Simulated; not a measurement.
Input file:

```yaml
crystal:
  periodic: [false, false, false]
  atoms:
    - {symbol: N, position_ang: [0.000000, -0.625681, 0.243629]}
    - {symbol: S, position_ang: [0.000000, 0.295697, -1.836440]}
    - {symbol: S, position_ang: [0.000000, 0.029331, 1.722360]}
    - {symbol: H, position_ang: [0.000000, -1.645207, 0.243629]}
basis:
  gaussian: {orbitals: cc-pVDZ}
correlation: {method: fic_mrcisd_q, electrons: outside_noble_gas, active_space: {window: {electrons: 2, orbitals: 2}}}
accuracy: high
magnetization: {spin_polarized: true, initial_magnetization: 0}
```

```sh
$ dft run in.yaml --threads 1 --pin off --events-out ev --progress --plain --max-ram 2393MiB
```

(1) What does the program do with this input?

## Answers

(1) Refused. The input was made wrong on purpose (active space on unrestricted orbitals), so the run isn't a sound calculation of what was asked.
```
Error: invalid value for `correlation.active_space`: it starts from restricted Hartree–Fock orbitals; set hamiltonian.xc: hf without magnetization.spin_polarized
```

The calculation behind this (4 atoms in its input) lasted 0.03 s of wall time on one thread of Arm Neoverse V2. The host was shared with other jobs. The program was a development build.
